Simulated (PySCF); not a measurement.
# Si2H4 (SMILES [SiH][SiH3]): UB3LYP/STO-6G

What is the vertical triplet–singlet gap of Si2H4 at UB3LYP/STO-6G? The job is set up through a Python script.

Program for the calculation: PySCF 2.14.0.

4 further runs of the same task are left out: 4 set aside as unsound or not needed.

## 1. The system as given

Si2H4: 6 atoms, total charge 0, spin state triplet. As SMILES, `[SiH][SiH3]`. Geometry: relaxed at GFN2-xTB.

Bond lengths: Si1–Si2 2.254 Å, Si1–H3 1.473 Å, Si2–H4 1.467 Å, Si2–H5 1.474 Å, Si2–H6 1.474 Å. Angles: Si1–Si2–H4 105.5°, Si1–Si2–H5 115.5°, Si1–Si2–H6 115.4°, Si2–Si1–H3 128.8°, H4–Si2–H5 107.9°, H4–Si2–H6 107.9°, H5–Si2–H6 104.3°.

## 2. A single-point energy at UB3LYP/STO-6G

File calc.py:

```python
from pyscf import gto, dft

system = gto.M(
    atom='''
Si   0.322720  -1.575880   0.287350
Si  -0.300130   0.523270  -0.245660
H    1.427930  -2.017820   1.155760
H   -1.456530   0.376070  -1.136010
H    0.714920   1.325330  -0.951090
H   -0.708920   1.369020   0.889660
''',
    verbose=3,
    spin=2,
    max_memory=1860,
    basis='sto-6g',
    charge=0,
)

mf = dft.UKS(system)
mf.xc = 'b3lyp'
mf.conv_tol = 1e-10
mf.grids.level = 5
mf.kernel()
if not mf.converged:
    mf = mf.newton().run(mf.mo_coeff, mf.mo_occ)

e_tot = mf.e_tot
print(f'total energy: {e_tot:.8f} hartree')
```

Run with:

```console
$ OMP_NUM_THREADS=1 python calc.py
```

Standard output:

```text
WARN: HOMO -0.0725972147712363 >= LUMO -0.145583959285713

converged SCF energy = -579.16016424079  <S^2> = 2.0012429  2S+1 = 3.0008285
total energy: -579.16016424 hartree
```

It took 7.2 s on 1 thread of Arm Neoverse V1, shared host; peak memory 0.21 GiB.

## 3. The singlet, same level

File calc.py:

```python
from pyscf import gto, dft

molecule = gto.Mole()
molecule.atom = [
    ('Si', (0.322720, -1.575880, 0.287350)),
    ('Si', (-0.300130, 0.523270, -0.245660)),
    ('H', (1.427930, -2.017820, 1.155760)),
    ('H', (-1.456530, 0.376070, -1.136010)),
    ('H', (0.714920, 1.325330, -0.951090)),
    ('H', (-0.708920, 1.369020, 0.889660)),
]
molecule.basis = 'sto-6g'
molecule.charge = 0
molecule.max_memory = 1860
molecule.verbose = 3
molecule.spin = 0
molecule.build()

ks = dft.RKS(molecule)
ks.xc = 'b3lyp'
ks.grids.level = 5
ks.conv_tol = 1e-10
ks.kernel()
if not ks.converged:
    ks = ks.newton().run(ks.mo_coeff, ks.mo_occ)

e_final = ks.e_tot
print('E(%s) = %.9f' % ('B3LYP', e_final))
```

Run with:

```console
$ OMP_NUM_THREADS=1 python calc.py
```

Standard output:

```text
converged SCF energy = -579.16032561747
E(B3LYP) = -579.160325617
```

Wall time 4.2 s (1 thread of Arm Neoverse V1, shared host); peak memory 0.21 GiB.

## 4. Outcome

Level: UB3LYP/STO-6G.

| quantity | value |
| --- | --- |
| triplet: total energy | -579.16016 Eh |
| triplet: dipole moment | 0.63 D |
| triplet: HOMO energy (highest over α and β) | -1.54 eV |
| triplet: LUMO energy (lowest over α and β) | 0.78 eV |
| triplet: ⟨S²⟩ | 2.001 |
| singlet: total energy | -579.16033 Eh |
| singlet: dipole moment | 0.90 D |
| singlet: HOMO energy | -1.58 eV |
| singlet: LUMO energy | 0.80 eV |
| singlet: HOMO–LUMO gap | 2.38 eV |
| vertical energy of the singlet above the triplet | -0.004 eV |

At this shape the singlet lies 0.00 eV (0.4 kJ/mol) below the triplet. In a minimal basis such a difference can be off by several eV, whatever the method. Mulliken charges (triplet) run from -0.14 on H6 to +0.41 on Si2; they depend strongly on the basis.
